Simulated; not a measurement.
Born–Oppenheimer molecular dynamics of C₂H₄OS (8 atoms, charge 0, multiplicity 1). It starts at the highest image of a converged band, a first-order saddle point between two minima.

Level of theory: RKS PBE-D4/def2-SVP.

```
ensemble                      : NVE (velocity Verlet)
time step                     : 0.5 fs
steps asked                   : 200
starting velocities drawn for : 300 K
seed                          : 10402
```

Frames 5 fs apart, positions in Å, forces in eV/Å.

Velocities at 15.0 fs (Å/ps):

```
S -0.62 0.26 -0.45
C -2.51 -2.01 0.62
C -1.03 -0.80 1.27
O 4.16 0.37 -0.87
H -9.38 -10.34 -15.12
H 3.61 -3.36 23.90
H 9.97 29.34 15.63
H -8.15 3.81 -18.74
```

```xyz
8
Properties=species:S:1:pos:R:3:forces:R:3 time_fs=15.0 energy_less_start_eV=0.070 T=211
S -1.695 0.655 -0.580 0.79 -0.48 0.40
C 0.122 0.430 -0.394 0.48 0.54 -0.48
C 0.813 -0.848 -0.162 -0.84 -0.93 0.67
O 0.646 0.517 1.039 -0.40 -0.15 -0.24
H -1.968 -0.642 -0.180 0.00 0.49 -0.11
H 0.668 1.201 -1.040 -0.72 -0.58 0.53
H 1.613 0.273 0.936 0.01 0.34 -0.08
H 0.052 -1.593 0.319 0.68 0.78 -0.70
8
Properties=species:S:1:pos:R:3:forces:R:3 time_fs=20.0 energy_less_start_eV=0.044 T=245
S -1.696 0.654 -0.580 0.70 0.16 0.20
C 0.113 0.421 -0.392 -0.01 -0.67 0.50
C 0.803 -0.856 -0.152 0.77 0.93 -0.54
O 0.664 0.516 1.035 -0.58 -0.69 0.41
H -2.009 -0.631 -0.268 0.00 -0.05 0.07
H 0.639 1.183 -0.930 0.24 0.93 -1.02
H 1.651 0.461 0.994 -0.20 0.29 -0.31
H 0.042 -1.538 0.193 -0.91 -0.91 0.68
8
Properties=species:S:1:pos:R:3:forces:R:3 time_fs=25.0 energy_less_start_eV=0.014 T=283
S -1.691 0.655 -0.580 0.47 0.38 0.10
C 0.107 0.408 -0.386 0.51 1.50 -0.77
C 0.800 -0.856 -0.149 -0.66 -0.71 0.04
O 0.673 0.506 1.036 -0.41 -0.66 0.25
H -2.052 -0.628 -0.340 0.04 -0.24 0.16
H 0.599 1.268 -0.970 -0.50 -0.95 0.30
H 1.639 0.715 0.984 -0.44 -0.03 -0.24
H -0.059 -1.582 0.166 0.99 0.71 0.15
8
Properties=species:S:1:pos:R:3:forces:R:3 time_fs=30.0 energy_less_start_eV=0.005 T=295
S -1.683 0.657 -0.578 -0.20 -0.39 0.18
C 0.108 0.416 -0.390 -0.96 -0.78 0.52
C 0.790 -0.863 -0.147 0.92 0.86 -0.58
O 0.676 0.487 1.039 -0.41 -0.07 -0.46
H -2.079 -0.657 -0.378 0.28 0.52 0.07
H 0.496 1.220 -0.996 0.88 0.67 -0.52
H 1.537 0.959 0.924 -0.14 -0.43 0.11
H -0.010 -1.529 0.203 -0.38 -0.39 0.68
8
Properties=species:S:1:pos:R:3:forces:R:3 time_fs=35.0 energy_less_start_eV=0.037 T=253
S -1.676 0.659 -0.575 -0.10 0.80 -0.07
C 0.095 0.418 -0.391 -0.30 0.02 -0.55
C 0.792 -0.859 -0.154 0.07 0.01 0.26
O 0.672 0.466 1.037 -0.41 0.52 -0.76
H -2.054 -0.612 -0.392 -0.06 -0.62 0.24
H 0.536 1.227 -1.070 0.04 -0.66 0.81
H 1.402 1.111 0.888 0.31 -0.45 0.34
H 0.014 -1.514 0.370 0.45 0.37 -0.26
8
Properties=species:S:1:pos:R:3:forces:R:3 time_fs=40.0 energy_less_start_eV=0.045 T=242
S -1.670 0.664 -0.573 -0.56 -0.18 -0.01
C 0.074 0.414 -0.397 0.05 -0.89 0.30
C 0.800 -0.851 -0.157 0.15 -0.07 0.60
O 0.663 0.453 1.024 -0.37 0.71 -0.42
H -2.028 -0.651 -0.360 0.12 0.39 0.05
H 0.611 1.148 -1.016 0.03 0.39 -0.14
H 1.339 1.159 0.924 0.45 -0.33 0.22
H 0.093 -1.456 0.497 0.12 -0.01 -0.60
8
Properties=species:S:1:pos:R:3:forces:R:3 time_fs=45.0 energy_less_start_eV=0.085 T=191
S -1.668 0.669 -0.571 -0.60 -0.02 -0.09
C 0.057 0.397 -0.400 1.35 0.13 -0.08
C 0.813 -0.842 -0.152 0.69 0.24 0.21
O 0.648 0.450 1.005 -0.14 0.57 0.35
H -1.984 -0.634 -0.311 -0.13 0.11 0.05
H 0.679 1.129 -0.971 -0.68 0.12 -0.21
H 1.371 1.122 1.008 0.13 -0.36 -0.16
H 0.174 -1.427 0.524 -0.62 -0.79 -0.08
8
Properties=species:S:1:pos:R:3:forces:R:3 time_fs=50.0 energy_less_start_eV=-0.002 T=303
S -1.670 0.674 -0.569 -0.39 0.16 -0.08
C 0.062 0.381 -0.404 1.05 0.83 -0.47
C 0.838 -0.832 -0.140 -0.36 -1.08 1.08
O 0.631 0.454 0.991 -0.16 0.04 0.87
H -1.970 -0.599 -0.245 -0.33 -0.31 0.15
H 0.620 1.154 -0.986 -0.36 -0.08 -0.17
H 1.442 1.008 1.057 0.03 -0.12 -0.40
H 0.151 -1.534 0.492 0.51 0.57 -0.98
8
Properties=species:S:1:pos:R:3:forces:R:3 time_fs=55.0 energy_less_start_eV=-0.082 T=407
S -1.676 0.679 -0.568 -0.42 -1.00 0.37
C 0.087 0.378 -0.416 0.10 0.24 -0.48
C 0.859 -0.836 -0.111 0.81 0.90 -0.73
O 0.612 0.461 0.989 0.05 -0.06 0.74
H -2.025 -0.602 -0.153 -0.04 0.63 -0.13
H 0.491 1.183 -1.051 0.57 0.07 -0.09
H 1.514 0.858 1.017 -0.22 -0.07 -0.25
H 0.183 -1.579 0.291 -0.86 -0.72 0.58
8
Properties=species:S:1:pos:R:3:forces:R:3 time_fs=60.0 energy_less_start_eV=0.002 T=299
S -1.684 0.678 -0.564 0.29 0.13 -0.08
C 0.114 0.381 -0.437 -0.33 0.40 -0.61
C 0.889 -0.834 -0.092 -1.01 -0.83 -0.64
O 0.593 0.466 0.998 0.04 0.04 0.15
H -2.099 -0.506 -0.076 -0.09 -0.42 0.22
H 0.478 1.208 -1.121 0.38 -0.56 0.60
H 1.547 0.698 0.923 -0.07 0.13 0.20
H 0.118 -1.679 0.159 0.78 1.11 0.15
8
Properties=species:S:1:pos:R:3:forces:R:3 time_fs=65.0 energy_less_start_eV=0.069 T=213
S -1.690 0.677 -0.561 0.42 -0.13 -0.10
C 0.134 0.388 -0.467 -0.69 -1.09 1.00
C 0.904 -0.839 -0.088 0.10 1.15 -1.26
O 0.575 0.472 1.009 0.22 -0.03 -0.48
H -2.178 -0.463 0.035 0.43 0.11 -0.09
H 0.569 1.158 -1.099 0.33 0.58 -0.31
H 1.555 0.566 0.875 -0.08 0.21 0.50
H 0.161 -1.608 0.090 -0.74 -0.80 0.74
8
Properties=species:S:1:pos:R:3:forces:R:3 time_fs=70.0 energy_less_start_eV=0.086 T=191
S -1.693 0.675 -0.559 0.72 0.05 -0.28
C 0.144 0.380 -0.482 0.22 0.44 0.48
C 0.914 -0.832 -0.105 -1.38 -0.69 -0.32
O 0.560 0.478 1.014 0.17 -0.14 -0.50
H -2.166 -0.415 0.133 0.49 0.04 -0.12
H 0.695 1.173 -1.094 -0.92 -0.53 0.41
H 1.551 0.485 0.935 0.00 0.33 0.31
H 0.123 -1.624 0.164 0.70 0.51 0.02
```

Of the whole run (100 fs, mean temperature of the second half 271 K): The conserved energy stayed within 0.18 meV per atom of its start (net change 0.13 meV per atom), so the integration is sound. A run of 0.1 ps of so small a system gives no equilibrium averages. The orbitals stay closed-shell, which can raise the energy where a bond breaks towards radicals; this wasn't checked here.

The run took 5.9 min on 1 thread of Arm Neoverse V2, with other jobs on the host, peak memory 0.25 GiB.
